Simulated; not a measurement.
Someone proposes this structure and relaxes it. C6H6 (intended: SMILES C1=CC2C1C=C2), flat, all ring bonds of one length.

```xyz
12

C     -1.4288    -0.7144     0.0000
C     -1.4288     0.7144     0.0000
C      0.0000     0.7144     0.0000
C      0.0000    -0.7144     0.0000
C      1.4288    -0.7144     0.0000
C      1.4288     0.7144     0.0000
H     -2.1957    -1.4813     0.0000
H     -2.1957     1.4813     0.0000
H      0.0000     1.8275     0.0000
H      0.0000    -1.8275     0.0000
H      2.1957    -1.4813     0.0000
H      2.1957     1.4813     0.0000
```
Charge 0, spin multiplicity 1.

Task: Describe the outcome of relaxing it with PBE0-D3(BJ)/def2-TZVP, restricted as run.

Result: After 8 energy evaluations the energy has fallen by 305.6 kcal/mol and it rearranges, SMILES c1ccccc1. Against the intended bonding: No longer counted as bonds: C3–C4 (1.43 → 2.78 Å). The end point (D6h): minimum.

Final geometry:
```xyz
12

C     -1.2017    -0.6938     0.0000
C     -1.2017     0.6938     0.0000
C      0.0000     1.3875     0.0000
C      0.0000    -1.3875     0.0000
C      1.2017    -0.6938     0.0000
C      1.2017     0.6938     0.0000
H     -2.1405    -1.2358     0.0000
H     -2.1405     1.2358     0.0000
H      0.0000     2.4716     0.0000
H      0.0000    -2.4716     0.0000
H      2.1405    -1.2358     0.0000
H      2.1405     1.2358     0.0000
```

The intended structure (SMILES C1=CC2C1C=C2) lies 79.9 kcal/mol higher at this level. Bonds are judged by distance (1.2 times the sum of covalent radii, 1.32 for bridging hydrogen, 1.5 where pieces are held stiffly; atoms across a flat four-ring of two O, N, S or halogen bridges, and doubly bridged s-block atoms, are not joined).
